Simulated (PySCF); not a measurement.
# CHO+ (SMILES C#[O+]): CCSDT(Q)/STO-3G

What is the energy change on altering one bond length of CHO+ at CCSDT(Q)/STO-3G? Input form: a Python script.

The calculation is run with PySCF 2.14.0.

14 further runs of the same task are left out: 6 that didn't finish, 8 set aside as unsound or not needed.

## 1. The molecule

CHO+: 3 atoms, total charge +1, spin state singlet. SMILES: `C#[O+]`. The shape is that of a GFN2-xTB optimisation.

Bond lengths: C1–O2 1.091 Å, C1–H3 1.098 Å. Angles: O2–C1–H3 179.9°.

## 2. A single-point energy at CCSDT(Q)/STO-3G

input.py

```python
from pyscf import gto, scf, cc

system = gto.Mole()
system.atom = '''
C      0.001247     0.004498     0.001512
O      0.310293     2.004470     0.391343
H     -0.311540    -2.008968    -0.392855
'''
system.unit = 'bohr'
system.verbose = 4
system.charge = 1
system.basis = 'sto-3g'
system.max_memory = 1860
system.build()

mf = scf.RHF(system)
mf.conv_tol = 1e-10
mf.kernel()
if not mf.converged:
    mf = mf.newton().run(mf.mo_coeff, mf.mo_occ)

mycc = cc.CCSDT(mf, frozen=2)
mycc.kernel()
e_bracket, e_q = mycc.ccsdt_q()
e_final = mycc.e_tot + e_q
print('E = %.10f Eh' % e_final)
```

Command:

```
OMP_NUM_THREADS=1 python input.py
```

Output:

```text
PySCF version 2.14.0

[INPUT] num. atoms = 3
[INPUT] num. electrons = 14
[INPUT] charge = 1
[INPUT] spin (= nelec alpha-beta = 2S) = 0
[INPUT] symmetry False subgroup None
[INPUT] Mole.unit = bohr
[INPUT] Symbol           X                Y                Z      unit          X                Y                Z       unit  Magmom
[INPUT]  1 C      0.000659883982   0.002380239095   0.000800115943 AA    0.001247000000   0.004498000000   0.001512000000 Bohr   0.0
[INPUT]  2 O      0.164199984308   1.060719843973   0.207089797253 AA    0.310293000000   2.004470000000   0.391343000000 Bohr   0.0
[INPUT]  3 H     -0.164859868290  -1.063100083068  -0.207889913196 AA   -0.311540000000  -2.008968000000  -0.392855000000 Bohr   0.0

nuclear repulsion = 28.1156836787314
number of shells = 7
number of NR pGTOs = 33
number of NR cGTOs = 11
basis = sto-3g
ecp = {}

******** <class 'pyscf.scf.hf.RHF'> ********
method = RHF
initial guess = minao
damping factor = 0
level_shift factor = 0
DIIS = <class 'pyscf.scf.diis.CDIIS'>
diis_start_cycle = 1
diis_space = 8
diis_damp = 0
SCF conv_tol = 1e-10
SCF conv_tol_grad = None
SCF max_cycles = 50
direct_scf = True
direct_scf_tol = 1e-13
Set gradient conv threshold to 1e-05
Initial guess from minao.
init E= -112.169143972075
  HOMO = -0.541544303415529  LUMO = 0.173534638159954  gap/eV = 19.45829
cycle= 1 E= -111.381899910159  delta_E= 0.787  |g|= 0.616  |ddm|= 2.32
  HOMO = -0.92077307741382  LUMO = -0.154384502526785  gap/eV = 20.85450
cycle= 2 E= -111.420951874041  delta_E= -0.0391  |g|= 0.571  |ddm|= 1.08
  HOMO = -1.00429510059068  LUMO = -0.149852740874068  gap/eV = 23.25056
cycle= 3 E= -111.49662104595  delta_E= -0.0757  |g|= 0.0322  |ddm|= 0.494
  HOMO = -0.998821596025589  LUMO = -0.132037868270548  gap/eV = 23.58639
cycle= 4 E= -111.497096890023  delta_E= -0.000476  |g|= 0.00769  |ddm|= 0.0652
  HOMO = -0.998235442653679  LUMO = -0.134328740731218  gap/eV = 23.50810
cycle= 5 E= -111.497122395258  delta_E= -2.55e-05  |g|= 0.00154  |ddm|= 0.0187
  HOMO = -0.998729940379446  LUMO = -0.133810879539676  gap/eV = 23.53565
cycle= 6 E= -111.497123209893  delta_E= -8.15e-07  |g|= 8.42e-05  |ddm|= 0.0036
  HOMO = -0.99868192178229  LUMO = -0.133785751957639  gap/eV = 23.53502
cycle= 7 E= -111.497123212471  delta_E= -2.58e-09  |g|= 4.52e-06  |ddm|= 0.00017
  HOMO = -0.998682012714838  LUMO = -0.133787561348426  gap/eV = 23.53498
cycle= 8 E= -111.497123212479  delta_E= -7.79e-12  |g|= 8.89e-07  |ddm|= 1.29e-05
  HOMO = -0.998682533373475  LUMO = -0.133787330035717  gap/eV = 23.53500
Extra cycle  E= -111.497123212479  delta_E= -1.42e-13  |g|= 5.14e-07  |ddm|= 1.3e-06
converged SCF energy = -111.497123212479

******** <class 'pyscf.cc.rccsdt.RCCSDT'> ********
RCCSDT nocc = 5, nmo = 9
Allocating only the i<=j<=k part of the T3 amplitude in memory
frozen orbitals 2
max_cycle = 50
conv_tol = 1e-07
conv_tol_normt = 1e-06
diis with the T3 amplitude
diis_space = 6
diis_start_cycle = 0
diis_start_energy_diff = 1e+09
einsum_backend: numpy
_make_eris_incore_RCCSDT
blksize  5    blksize_oovv  4    blksize_oooo  4    blksize_vvvv  1

WARN: A large `blksize` is being used, which may cause large memory consumption
      for storing contraction intermediates. If memory is sufficient, consider using
      `pyscf.cc.rccsdt_highm.RCCSDT` instead.

WARN: A large `blksize_oovv` is being used, which may cause large memory consumption
      for storing contraction intermediates. If memory is sufficient, consider using
      `pyscf.cc.rccsdt_highm.RCCSDT` instead.

WARN: A large `blksize_oooo` is being used, which may cause large memory consumption
      for storing contraction intermediates. If memory is sufficient, consider using
      `pyscf.cc.rccsdt_highm.RCCSDT` instead.

Approximate memory usage estimate
    T3 memory                17.5 KB
    R3 memory                17.5 KB
    Symmetrized T3 memory    15.0 KB
    ERIs memory              51.3 KB
    T1-ERIs memory           51.3 KB
    Intermediates memory     51.3 KB
    Block workspace          72.0 KB
    T3 einsum buffer         72.0 KB
Total estimated memory        348 KB
Init t2, MP2 energy = -111.643075361785  E_corr(MP2) -0.145952149306
Init E_corr(RCCSDT) = -0.145952149305968
cycle =  1  E_corr(RCCSDT) = -0.142209471084  dE =  3.742678221496e-03  norm(d tamps) = 6.55018635e-02
cycle =  2  E_corr(RCCSDT) = -0.156203490686  dE = -1.399401960185e-02  norm(d tamps) = 3.94424804e-02
cycle =  3  E_corr(RCCSDT) = -0.154743062419  dE =  1.460428267362e-03  norm(d tamps) = 1.52809874e-02
cycle =  4  E_corr(RCCSDT) = -0.157380831281  dE = -2.637768862421e-03  norm(d tamps) = 7.13982029e-03
cycle =  5  E_corr(RCCSDT) = -0.157551597622  dE = -1.707663409109e-04  norm(d tamps) = 1.60314397e-03
cycle =  6  E_corr(RCCSDT) = -0.157517300702  dE =  3.429692037579e-05  norm(d tamps) = 5.90156178e-04
cycle =  7  E_corr(RCCSDT) = -0.157515015561  dE =  2.285140582509e-06  norm(d tamps) = 1.41974444e-04
cycle =  8  E_corr(RCCSDT) = -0.157517219561  dE = -2.203999771438e-06  norm(d tamps) = 5.65067715e-05
cycle =  9  E_corr(RCCSDT) = -0.157515190790  dE =  2.028770822837e-06  norm(d tamps) = 2.66388561e-05
cycle = 10  E_corr(RCCSDT) = -0.157516079605  dE = -8.888146314778e-07  norm(d tamps) = 6.26937152e-06
cycle = 11  E_corr(RCCSDT) = -0.157516179822  dE = -1.002173441456e-07  norm(d tamps) = 2.41074826e-06
cycle = 12  E_corr(RCCSDT) = -0.157516416977  dE = -2.371542492108e-07  norm(d tamps) = 1.27963295e-06
cycle = 13  E_corr(RCCSDT) = -0.157516492816  dE = -7.583927497112e-08  norm(d tamps) = 5.13106096e-07
RCCSDT converged
E(RCCSDT) = -111.654639705295   E_corr = -0.1575164928157829
E_corr(same-spin) = -0.0260883715255418
E_corr(oppo-spin) = -0.131428121290241
_make_eris_incore_RCCSDT
[Q] correction = -2.944234436570e-04    (Q) correction = -3.416491951773e-04
E = -111.6549813545 Eh
```

Run time: 0.83 s. Hardware: 1 thread of Arm Neoverse V2, shared host; peak memory 0.1 GiB.

## 3. The distorted shape at the same level

start.xyz

```xyz
3

C     -0.032047    -0.209281    -0.040457
O      0.164200     1.060720     0.207090
H     -0.197567    -1.274761    -0.249147
```

calc.py

```python
from pyscf import gto, cc

molecule = gto.M(
    atom='start.xyz',
    max_memory=1860,
    verbose=3,
    spin=0,
    basis='sto-3g',
    charge=1,
)

mf = molecule.RHF()
mf.conv_tol = 1e-10
mf.kernel()
if not mf.converged:
    mf = mf.newton().run(mf.mo_coeff, mf.mo_occ)

mycc = cc.CCSDT(mf, frozen=2)
mycc.kernel()
e_bracket, e_q = mycc.ccsdt_q()
etot = mycc.e_tot + e_q
print('Final energy', etot)
```

Command:

```
OMP_NUM_THREADS=1 python calc.py
```

Output:

```text
converged SCF energy = -111.442335438179
_make_eris_incore_RCCSDT

WARN: A large `blksize` is being used, which may cause large memory consumption
      for storing contraction intermediates. If memory is sufficient, consider using
      `pyscf.cc.rccsdt_highm.RCCSDT` instead.

WARN: A large `blksize_oovv` is being used, which may cause large memory consumption
      for storing contraction intermediates. If memory is sufficient, consider using
      `pyscf.cc.rccsdt_highm.RCCSDT` instead.

WARN: A large `blksize_oooo` is being used, which may cause large memory consumption
      for storing contraction intermediates. If memory is sufficient, consider using
      `pyscf.cc.rccsdt_highm.RCCSDT` instead.

RCCSDT converged
E(RCCSDT) = -111.6602721833384   E_corr = -0.2179367451589989
E_corr(same-spin) = -0.0333310526646681
E_corr(oppo-spin) = -0.184605692494331
_make_eris_incore_RCCSDT
Final energy -111.66010379384406
```

Wall time 0.97 s (1 thread of Arm Neoverse V2, shared host); peak memory 0.12 GiB.

## 4. What came out

At CCSDT(Q)/STO-3G, 2 core orbitals frozen:

```
                                                         quantity          value
                                        first shape: total energy  -111.65498 Eh
                 first shape: HOMO energy (Hartree–Fock orbitals)      -27.18 eV
                 first shape: LUMO energy (Hartree–Fock orbitals)       -3.64 eV
               first shape: HOMO–LUMO gap (Hartree–Fock orbitals)       23.53 eV
         first shape: correlation energy (2 core orbitals frozen)     -157.9 mEh
                                       first shape: T1 diagnostic          0.012
                                    distorted shape: total energy  -111.66010 Eh
             distorted shape: HOMO energy (Hartree–Fock orbitals)      -23.51 eV
             distorted shape: LUMO energy (Hartree–Fock orbitals)       -5.55 eV
           distorted shape: HOMO–LUMO gap (Hartree–Fock orbitals)       17.96 eV
     distorted shape: correlation energy (2 core orbitals frozen)     -217.8 mEh
                                   distorted shape: T1 diagnostic          0.028
energy change with the C1–O2 bond stretched from 1.091 to 1.309 Å      -0.139 eV
```

In words: With the C1–O2 bond stretched from 1.091 to 1.309 Å the energy falls by 0.14 eV (3.2 kcal/mol). The first shape isn't relaxed at this level, so the change isn't measured from a minimum. The minimal basis adds a large error of its own. Mulliken charges (first shape) of the mean-field density run from +0.10 on O2 to +0.53 on C1; they depend strongly on the basis. The T1 diagnostic (distorted shape) of 0.028 is above the customary mark for such species, so a single reference may not serve. Mulliken charges (distorted shape) of the mean-field density run from +0.15 on O2 to +0.50 on C1; they depend strongly on the basis.
